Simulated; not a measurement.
# PH4+ (singlet): inputs that go wrong

3 inputs are run for PH4+ (singlet) as typed; the log has to tell whether the result can be used and what must change.

Method: the settings change from run to run; program: unnamed code, Gaussian basis.

15 further runs of the same task are left out: 4 that didn't finish, 11 set aside as unsound or not needed.

**1. What is computed**

The geometry is a PBE0/def2-TZVP stationary point (not a proven minimum) of the parent state, kept for this charge and spin.

5 atoms, charge 1, spin multiplicity 1.

Atoms are counted from 1 here; the program's logs count them from 0.

Bond lengths: P1–H2 1.519 Å, P1–H3 1.410 Å, P1–H4 1.410 Å, P1–H5 1.519 Å. Angles: H2–P1–H3 92.8°, H2–P1–H4 92.8°, H2–P1–H5 171.2°, H3–P1–H4 99.8°, H3–P1–H5 92.8°, H4–P1–H5 92.8°.

**2. Input 1**

The input, in.yaml:

```yaml
crystal:
  periodic: [false, false, false]
  atoms:
    - {symbol: P, position_ang: [0.045627, 0.000000, 0.000000]}
    - {symbol: H, position_ang: [0.161577, 0.000000, -1.514668]}
    - {symbol: H, position_ang: [-0.862630, 1.078238, 0.000000]}
    - {symbol: H, position_ang: [-0.862630, -1.078238, 0.000000]}
    - {symbol: H, position_ang: [0.161577, 0.000000, 1.514668]}
basis:
  gaussian: {orbitals: cc-pVDZ}
total_charge: 1
correlation: {active_space: {window: {electrons: 2, orbitals: 2}, places: [1, 2]}}
scf: {omitted_lower_state_checks: [cluster_reference]}
```

The run is started by

```console
$ dft run in.yaml --threads 1 --pin off --events-out ev --progress --plain --max-ram 2393MiB
```

The log of the run:

```text
Error: invalid value for `correlation.active_space`: name one of window, places and ras
```

It took 0.03 s on 1 thread of Arm Neoverse V2, shared host.

**Diagnosis.** The run was refused. The active space is defined twice. Fix: keep one definition.

**3. Input 2**

The input, in.yaml:

```yaml
crystal:
  periodic: [false, false, false]
  atoms:
    - {symbol: P, position_ang: [0.045627, 0.000000, 0.000000]}
    - {symbol: H, position_ang: [0.161577, 0.000000, -1.514668]}
    - {symbol: H, position_ang: [-0.862630, 1.078238, 0.000000]}
    - {symbol: H, position_ang: [-0.862630, -1.078238, 0.000000]}
    - {symbol: H, position_ang: [0.161577, 0.000000, 1.514668]}
basis:
  gaussian: {orbitals: cc-pVDZ}
total_charge: 1
magnetization: {spin_polarized: false}
correlation: {method: sc_nevpt2, electrons: all}
accuracy: high
```

Launched as before.

The log of the run:

```text
Error: this correlation method needs an active space: name one as the reference
```

Run time: 0.03 s. Hardware: 1 thread of Arm Neoverse V2, shared host.

What is wrong: The run was refused. This method needs an active space and has none. Cure: add an active_space block.

**4. Input 3**

The input, in.yaml:

```yaml
crystal:
  periodic: [false, false, false]
  atoms:
    - {symbol: P, position_ang: [0.045627, 0.000000, 0.000000]}
    - {symbol: H, position_ang: [0.161577, 0.000000, -1.514668]}
    - {symbol: H, position_ang: [-0.862630, 1.078238, 0.000000]}
    - {symbol: H, position_ang: [-0.862630, -1.078238, 0.000000]}
    - {symbol: H, position_ang: [0.161577, 0.000000, 1.514668]}
basis:
  gaussian: {orbitals: def2-SVPD}
total_charge: 1
correlation: {active_space: {window: {electrons: 2, orbitals: 2}}}
magnetization: {spin_polarized: true, initial_magnetization: 0}
```

Launched as before.

The log of the run:

```text
Error: invalid value for `correlation.active_space`: it starts from restricted Hartree–Fock orbitals; set hamiltonian.xc: hf without magnetization.spin_polarized
```

It took 0.03 s on 1 thread of Arm Neoverse V2, shared host.

What is wrong: The run was refused. An active space is asked on unrestricted orbitals. To mend it, drop spin_polarized: true.

**5. Summary**

```tsv
input	level	ended	cause	time
1	CASSCF(2,2)/cc-pVDZ	refused	the active space is defined twice	0.03 s
2	'sc_nevpt2'/cc-pVDZ	refused	this method needs an active space and has none	0.03 s
3	CASSCF(2,2)/def2-SVPD	refused	an active space is asked on unrestricted orbitals	0.03 s
```

3 refused.
